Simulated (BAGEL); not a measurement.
**One shape, several levels: doublet [C3H8O2]+**

We compute a comparison of 3 runs (ROHF/6-31G*, ROHF/cc-pVDZ, UHF/cc-pVDZ) of doublet [C3H8O2]+. 

The results are computed with BAGEL 1.2.2.

## 1. The molecule

The species is [C3H8O2]+ (13 atoms), meant as a doublet with charge +1. SMILES of the parent species: `CC(O)CO`. The shape is that of a PBE0-D4/def2-TZVP optimisation. This is one conformer, not always the lowest. That shape belongs to the parent species and isn't relaxed for this state.

Bond lengths: C1–C2 1.509 Å, C2–O3 1.411 Å, C2–C4 1.513 Å, C4–O5 1.418 Å, C1–H6 1.091 Å, C1–H7 1.093 Å, C1–H8 1.092 Å, C2–H9 1.102 Å, O3–H10 0.964 Å, C4–H11 1.098 Å, C4–H12 1.098 Å, O5–H13 0.959 Å. Some angles: C1–C2–O3 108.2°, C1–C2–C4 112.0°, O3–C2–C4 109.9°, C2–C4–O5 107.0°, C1–C2–H9 109.5°, O3–C2–H9 109.7°, C4–C2–H9 107.6°, C2–C1–H6 110.0°, C2–C1–H7 110.4°, C2–C1–H8 111.0°.

## 2. A single-point energy at ROHF/6-31G(d) (density fitting with cc-pvqz-jkfit, spherical functions) (run 1)

Input file input.json:

```json
{ "bagel" : [

{
  "title" : "molecule",
  "basis" : "6-31gs.json",
  "df_basis" : "cc-pvqz-jkfit",
  "angstrom" : true,
  "geometry" : [
    { "atom" : "C", "xyz" : [   -1.436080,    0.479960,    0.609470 ] },
    { "atom" : "C", "xyz" : [   -0.120920,    0.522270,   -0.129310 ] },
    { "atom" : "O", "xyz" : [    0.781700,    1.306260,    0.620850 ] },
    { "atom" : "C", "xyz" : [    0.453850,   -0.861130,   -0.342780 ] },
    { "atom" : "O", "xyz" : [    1.701200,   -0.694950,   -0.995320 ] },
    { "atom" : "H", "xyz" : [   -1.813330,    1.492590,    0.757890 ] },
    { "atom" : "H", "xyz" : [   -1.307260,    0.018410,    1.591510 ] },
    { "atom" : "H", "xyz" : [   -2.181870,   -0.086910,    0.047700 ] },
    { "atom" : "H", "xyz" : [   -0.271620,    0.976190,   -1.121730 ] },
    { "atom" : "H", "xyz" : [    1.649140,    1.172880,    0.222610 ] },
    { "atom" : "H", "xyz" : [    0.582560,   -1.347000,    0.633390 ] },
    { "atom" : "H", "xyz" : [   -0.233470,   -1.464090,   -0.950720 ] },
    { "atom" : "H", "xyz" : [    2.196100,   -1.514510,   -0.943540 ] }
  ]
},
{ "title" : "rohf", "charge" : 1, "nopen" : 1 },
{ "title" : "print", "file" : "orbitals.molden", "orbitals" : true }

]}
```

The basis set 6-31G* is read from a file made from the Basis Set Exchange's data (not shown).

On the command line:

```bash
$ BAGEL_NUM_THREADS=1 BAGEL input.json > input.out
```

Standard output:

```text
* using 1 threads per process

  ===============================================================
  ===============================================================

  *** Geometry ***

  { "atom" : "C", "xyz" : [     -2.713798,      0.906993,      1.151731 ] },
  { "atom" : "C", "xyz" : [     -0.228506,      0.986947,     -0.244360 ] },
  { "atom" : "O", "xyz" : [      1.477199,      2.468474,      1.173236 ] },
  { "atom" : "C", "xyz" : [      0.857652,     -1.627300,     -0.647760 ] },
  { "atom" : "O", "xyz" : [      3.214802,     -1.313265,     -1.880882 ] },
  { "atom" : "H", "xyz" : [     -3.426697,      2.820586,      1.432205 ] },
[... 5 lines of this table left out ...]
  { "atom" : "H", "xyz" : [     -0.441194,     -2.766729,     -1.796600 ] },
  { "atom" : "H", "xyz" : [      4.150028,     -2.862009,     -1.783032 ] },

  Number of auxiliary basis functions:      938

  Since a DF basis is specified, we compute 2- and 3-index integrals:
    o Being stored without compression. Storage requirement is 0.055 GB

  Number of basis functions:       86
  Number of electrons      :       42

    * METHOD: MOLECULE                             0.93

  *** Open-shell HF ***

  === Nuclear Repulsion ===
   196.0583213068

      * DIIS with orbital gradients will be used.

  === ROHF iteration (6-31gs.json) ===
      0       -267.31102181          0.04159001           0.29
      1       -267.46229436          0.03078866           0.29
      2       -267.51058103          0.02277729           0.29
      3       -267.58238959          0.00384634           0.29
      4       -267.58888239          0.00290653           0.29
      5       -267.59667321          0.00315423           0.29
[... 22 lines of this table left out ...]
     28       -267.62222318          0.00000002           0.29
     29       -267.62222318          0.00000001           0.29
    * SCF iteration converged.

    * S^2 (ROHF) is 0.7500

    * Permanent dipole moment:
           (   -0.289534,    -0.170620,    -0.305503) a.u.

    * METHOD: ROHF                                 8.96

    * METHOD: PRINT                                0.01

  ===============================================================
```

Wall time 10 s (1 thread of Arm Neoverse V2, shared host); peak memory 0.2 GiB.

## 3. The energy at ROHF/cc-pVDZ (density fitting with cc-pvqz-jkfit) (run 2)

input.json: that of step 2 with these lines changed.

```diff
@@ -4,5 +4,5 @@
   "title" : "molecule",
-  "basis" : "6-31gs.json",
+  "basis" : "cc-pvdz.json",
   "df_basis" : "cc-pvqz-jkfit",
-  "angstrom" : true,
+  "angstrom" : "true",
   "geometry" : [
@@ -24,3 +24,3 @@
 { "title" : "rohf", "charge" : 1, "nopen" : 1 },
-{ "title" : "print", "file" : "orbitals.molden", "orbitals" : true }
+{ "title" : "print", "file" : "orbitals.molden", "orbitals" : "true" }
```

The basis set cc-pVDZ is read from a file made from the Basis Set Exchange's data (not shown).

On the command line:

```bash
$ BAGEL_NUM_THREADS=1 BAGEL input.json > input.out
```

Standard output:

```text
* using 1 threads per process

  ===============================================================
  ===============================================================

  *** Geometry ***

  { "atom" : "C", "xyz" : [     -2.713798,      0.906993,      1.151731 ] },
  { "atom" : "C", "xyz" : [     -0.228506,      0.986947,     -0.244360 ] },
  { "atom" : "O", "xyz" : [      1.477199,      2.468474,      1.173236 ] },
  { "atom" : "C", "xyz" : [      0.857652,     -1.627300,     -0.647760 ] },
  { "atom" : "O", "xyz" : [      3.214802,     -1.313265,     -1.880882 ] },
  { "atom" : "H", "xyz" : [     -3.426697,      2.820586,      1.432205 ] },
[... 5 lines of this table left out ...]
  { "atom" : "H", "xyz" : [     -0.441194,     -2.766729,     -1.796600 ] },
  { "atom" : "H", "xyz" : [      4.150028,     -2.862009,     -1.783032 ] },

  Number of auxiliary basis functions:      938

  Since a DF basis is specified, we compute 2- and 3-index integrals:
    o Being stored without compression. Storage requirement is 0.091 GB

  Number of basis functions:      110
  Number of electrons      :       42

    * METHOD: MOLECULE                             1.00

  *** Open-shell HF ***

  === Nuclear Repulsion ===
   196.0583213068

      * DIIS with orbital gradients will be used.

  === ROHF iteration (cc-pvdz.json) ===
      0       -267.32591757          0.02722560           0.39
      1       -267.50129275          0.02158837           0.39
      2       -267.54987811          0.01486207           0.39
      3       -267.61513941          0.00321165           0.39
      4       -267.62230646          0.00218132           0.39
      5       -267.63020431          0.00226068           0.39
[... 22 lines of this table left out ...]
     28       -267.65609891          0.00000001           0.39
     29       -267.65609891          0.00000001           0.38
    * SCF iteration converged.

    * S^2 (ROHF) is 0.7500

    * Permanent dipole moment:
           (   -0.272475,    -0.198469,    -0.312395) a.u.

    * METHOD: ROHF                                12.06

    * METHOD: PRINT                                0.02

  ===============================================================
```

Wall time 14 s (1 thread of Arm Neoverse V2, shared host); peak memory 0.26 GiB.

## 4. The energy at UHF/cc-pVDZ (density fitting with cc-pvqz-jkfit) (run 3)

input.json: that of step 3 with these lines changed.

```diff
@@ -6,3 +6,3 @@
   "df_basis" : "cc-pvqz-jkfit",
-  "angstrom" : "true",
+  "angstrom" : true,
   "geometry" : [
@@ -23,4 +23,4 @@
 },
-{ "title" : "rohf", "charge" : 1, "nopen" : 1 },
-{ "title" : "print", "file" : "orbitals.molden", "orbitals" : "true" }
+{ "title" : "uhf", "charge" : 1, "nopen" : 1 },
+{ "title" : "print", "file" : "orbitals.molden", "orbitals" : true }
```

The basis set cc-pVDZ is read from a file made from the Basis Set Exchange's data (not shown).

On the command line:

```bash
$ BAGEL_NUM_THREADS=1 BAGEL input.json > input.out
```

Standard output:

```text
* using 1 threads per process

  ===============================================================
  ===============================================================

  *** Geometry ***

  { "atom" : "C", "xyz" : [     -2.713798,      0.906993,      1.151731 ] },
  { "atom" : "C", "xyz" : [     -0.228506,      0.986947,     -0.244360 ] },
  { "atom" : "O", "xyz" : [      1.477199,      2.468474,      1.173236 ] },
  { "atom" : "C", "xyz" : [      0.857652,     -1.627300,     -0.647760 ] },
  { "atom" : "O", "xyz" : [      3.214802,     -1.313265,     -1.880882 ] },
  { "atom" : "H", "xyz" : [     -3.426697,      2.820586,      1.432205 ] },
[... 5 lines of this table left out ...]
  { "atom" : "H", "xyz" : [     -0.441194,     -2.766729,     -1.796600 ] },
  { "atom" : "H", "xyz" : [      4.150028,     -2.862009,     -1.783032 ] },

  Number of auxiliary basis functions:      938

  Since a DF basis is specified, we compute 2- and 3-index integrals:
    o Being stored without compression. Storage requirement is 0.091 GB

  Number of basis functions:      110
  Number of electrons      :       42

    * METHOD: MOLECULE                             0.99

  *** Open-shell HF ***

  === Nuclear Repulsion ===
   196.0583213068

      * DIIS with orbital gradients will be used.

  === UHF iteration (cc-pvdz.json) ===
      0       -267.32591757          0.02722560           0.38
      1       -267.50778325          0.02137322           0.38
      2       -267.56097472          0.01437607           0.38
      3       -267.62275627          0.00300493           0.38
      4       -267.63120505          0.00217570           0.38
      5       -267.63974306          0.00217605           0.38
[... 22 lines of this table left out ...]
     28       -267.66186633          0.00000002           0.38
     29       -267.66186633          0.00000001           0.38
    * SCF iteration converged.

    * S^2 (UHF) is 0.7609

    * Permanent dipole moment:
           (   -0.263207,    -0.186208,    -0.302734) a.u.

    * METHOD: UHF                                 11.75

    * METHOD: PRINT                                0.02

  ===============================================================
```

Wall time 13 s (1 thread of Arm Neoverse V2, shared host); peak memory 0.26 GiB.

## 5. All runs side by side

```
run                                                                  level  energy (Eh)   ⟨S²⟩  wall time
  1  ROHF/6-31G* (density fitting with cc-pvqz-jkfit, spherical functions)  -267.622223  0.750       10 s
  2                      ROHF/cc-pVDZ (density fitting with cc-pvqz-jkfit)  -267.656099  0.750       14 s
  3                       UHF/cc-pVDZ (density fitting with cc-pvqz-jkfit)  -267.661866  0.761       13 s
```

## 6. Results

```
           quantity          value
run 3: total energy  -267.66187 Eh
        run 3: ⟨S²⟩          0.761
```

Over the runs the total energy spans 1.079 eV. All runs together took 37 s, the longest 14 s.
